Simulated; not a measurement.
Abridged output of a molecular run:

```
Functional definition: HF
1562 factors; integrals over basis functions are off by at most 1.1e-3 eV
mean field evaluation 1: about -5275.3967 eV, gradient 3.5e1 eV
mean field evaluation 2: about -5275.6544 eV, gradient 3.5e1 eV
mean field evaluation 4: about -5279.3103 eV, gradient 4.0e0 eV
mean field evaluation 8: about -5279.3678 eV, gradient 2.3e-1 eV
mean field -5279.36809295 eV, -194.0131989318 hartree, gradient 1.5e-6 eV, S^2 0.000000; 0 other end points of the search recorded, 0 dependent functions left out
5 core orbitals not correlated: weight in the atoms' cores, before any rotation towards them, 1.000 or more for the frozen orbitals, at most 0.000 for the correlated occupied ones
reference -5279.36809295 eV, -194.0131989318 hartree; 14, 14 occupied and 248, 248 virtual orbitals, 1562 factors
second order -22.44886362 eV of doubles, -0.00000000 eV of singles
cycle   1  -22.97798449 eV  change   -5.3e-1 eV  update   1.0e-1
cycle   2  -23.56006681 eV  change   -5.8e-1 eV  update   3.1e-2
cycle   3  -23.68116778 eV  change   -1.2e-1 eV  update   1.5e-2
cycle   4  -23.67773722 eV  change    3.4e-3 eV  update   4.1e-3
cycle   5  -23.67901337 eV  change   -1.3e-3 eV  update   1.6e-3
cycle   6  -23.67926601 eV  change   -2.5e-4 eV  update   4.1e-4
cycle   7  -23.67918504 eV  change    8.1e-5 eV  update   1.2e-4
cycle   8  -23.67922832 eV  change   -4.3e-5 eV  update   4.8e-5
cycle   9  -23.67924093 eV  change   -1.3e-5 eV  update   1.3e-5
perturbative correction -1.06917814 eV, -0.0392915718 hartree
Total energy: -5304.11651201 eV, -194.9226865572 hartree
```

Its atoms:

```xyz
13

C     0.454   -1.622    1.709
C     0.208   -0.742    0.782
C    -0.039    0.139   -0.147
C    -0.384   -0.272   -1.548
C     0.009    1.613    0.136
H    -0.338   -2.019    2.338
H     1.460   -1.991    1.888
H    -1.368    0.116   -1.830
H    -0.394   -1.356   -1.659
H     0.339    0.143   -2.258
H    -0.960    2.075   -0.079
H     0.747    2.102   -0.508
H     0.266    1.815    1.175
```

**Question.** Which basis set was used?
A. def2-TZVPP
B. cc-pV(Q+d)Z
C. cc-pV(D+d)Z
D. def2-QZVPP

**Answer.** A. It gives 267 functions.

**Question.** Write the keys of the input that set method, charge and spin (a neutral closed shell needs none for the last two).

**Answer.** 
```yaml
correlation: {method: ccsd_t}
```

Wall-clock time of a run on this molecule (13 atoms): CCSD(T)/def2-TZVPP single point, 3.2 min. It ran on 4 threads of Arm Neoverse V1. The host was shared with other jobs. The program was a development build.
